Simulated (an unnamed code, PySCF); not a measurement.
System: trichloro(hydroxy)silane, sum formula HSiOCl$_{3}$ (charge 0, singlet). SMILES: [Si](Cl)(Cl)(Cl)O
Geometry from a B3LYP-D3(BJ)/def2-TZVP (unnamed code) optimisation:
```xyz
6

Si     0.2280    -0.0390     0.1385
Cl     0.3609     1.6070    -1.0631
Cl    -0.2065    -1.6452    -1.0459
Cl    -1.2385     0.2241     1.5130
O      1.6023    -0.2744     0.9646
H      2.4188    -0.4195     0.4774
```


Quantity: enthalpy of formation at 298 K (from the atomisation energy, B3LYP-D3(BJ)/def2-TZVP harmonic zero-point and thermal terms from the unnamed code, and the atoms' enthalpies of formation in the G2/97 table, which holds older values for B and Si; no spin-orbit terms, and no core term in the frozen-core levels), in kJ/mol. Valence correlation only, unless marked. UHF or UKS for open shells. No spin-orbit coupling. No relativistic terms. The coupled-cluster limit lacks core correlation, which all-electron functionals hold. CBS(X,Y): correlation extrapolated as X^-3; Hartree-Fock from the larger set.

```csv
level,program,enthalpy of formation at 298 K (kJ/mol)
HF/6-31G,unnamed code,327.4
BLYP-D4/def2-TZVPD,unnamed code + dftd4,-787.2
revPBE-D4/def2-TZVPD,unnamed code + dftd4,-804.3
r2SCAN/def2-TZVPD,unnamed code,-848.9
PBE0-D3(BJ)/def2-TZVP,unnamed code + dftd3,-824.4
BHLYP-D3(BJ)/def2-TZVPD,unnamed code + dftd3,-729.8
TPSSh-D4/def2-TZVPD,PySCF + dftd4,-809.5
r2SCAN0-D4/def2-TZVPD,unnamed code + dftd4,-805.7
HSE06-D4/def2-TZVPD,unnamed code + dftd4,-827.6
CAM-B3LYP/def2-TZVPD,unnamed code,-782.7
RPA@PBE/cc-pV(Q+d)Z,unnamed code,-652.2
MP2/6-31G*,unnamed code,-643.3
SCS-MP2/STO-3G,unnamed code,-410.3
SCS-MP2/6-31G*,unnamed code,-591.1
SCS-MP2/cc-pV(T+d)Z,unnamed code,-802.7
CCSD/cc-pV(D+d)Z,unnamed code,-553.5
CCSD/cc-pV(T+d)Z,unnamed code,-709.1
CCSD(T)/cc-pV(D+d)Z,unnamed code,-583.1
CCSD(T)/cc-pVTZ,unnamed code,-734.6
CCSD(T) with core electrons (1s frozen past Ne)/cc-pwCVTZ,unnamed code,-765.3
"CCSD(T)/CBS(cc-pV(T+d)Z,cc-pV(Q+d)Z)",unnamed code,-858.6
```
